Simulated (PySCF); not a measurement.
F, charge +1, triplet. Base run: CAMB3LYP/6-31G* (PySCF).

Input for PySCF:
```python
from pyscf import gto, scf, dft

mol = gto.M(
    atom='''
F     0.000000    0.000000    0.000000
''',
    basis='6-31g*',
    charge=1,
    spin=2,
    verbose=5,
)

mf = dft.UKS(mol)
mf.xc = 'camb3lyp'
mf.kernel()
mf.analyze()
```

The base run was repeated with changes; each row names its change, and settings that it needs were set with it.

```json
[
 {"change": "base", "ΔE vs base (kcal/mol)": "0.000", "<S^2>": "2.002", "SCF cycles": "7"},
 {"change": "charge = 2; multiplicity = 4", "ΔE vs base (kcal/mol)": "820.4", "<S^2>": "3.752", "SCF cycles": "6"},
 {"change": "charge = 1; multiplicity = 7", "ΔE vs base (kcal/mol)": "2227.3", "<S^2>": "12.000", "SCF cycles": "6"},
 {"change": "charge = 2; multiplicity = 2", "ΔE vs base (kcal/mol)": "938.3", "<S^2>": "0.751", "SCF cycles": "10"},
 {"change": "charge = 3; multiplicity = 3", "ΔE vs base (kcal/mol)": "…", "<S^2>": "…", "SCF cycles": "6"},
 {"change": "charge = 1; multiplicity = 5", "ΔE vs base (kcal/mol)": "907.2", "<S^2>": "6.002", "SCF cycles": "6"},
 {"change": "charge = 2; multiplicity = 4; reference = restricted open-shell", "ΔE vs base (kcal/mol)": "821.8", "<S^2>": "3.750", "SCF cycles": "6"},
 {"change": "charge = 1; multiplicity = 5; reference = restricted open-shell", "ΔE vs base (kcal/mol)": "908.6", "<S^2>": "6.000", "SCF cycles": "6"},
 {"change": "charge = 0; multiplicity = 2", "ΔE vs base (kcal/mol)": "…", "<S^2>": "0.751", "SCF cycles": "7"},
 {"change": "reference = restricted open-shell", "ΔE vs base (kcal/mol)": "1.17", "<S^2>": "2.000", "SCF cycles": "6"},
 {"change": "charge = 1; multiplicity = 1", "ΔE vs base (kcal/mol)": "84.2", "<S^2>": "0.000", "SCF cycles": "6"}
]
```

Problem. What belongs in the gaps?

Solution. 
- charge = 3; multiplicity = 3, ΔE vs base (kcal/mol): 2274.5
- charge = 3; multiplicity = 3, <S^2>: 2.001
- charge = 0; multiplicity = 2, ΔE vs base (kcal/mol): -401.3

Open shells are given as the SCF converged; they aren't shown to be the lowest states, and a large step between rows can be another state.

All states are at the same geometry, so the differences are vertical. Another spin state of an ion may lie lower. The quintet and septet of F+ put electrons into the n = 3 shell, for which 6-31G* has no diffuse functions, so those rows lie far too high and reflect the basis rather than the ion's real excitation energies. The singlet is a single closed-shell determinant, not the pure ¹D term. Anions depend strongly on diffuse functions, and one that lies above the neutral species isn't bound at this level. A row whose <S^2> is well above S(S+1) is a mixture of spin states.
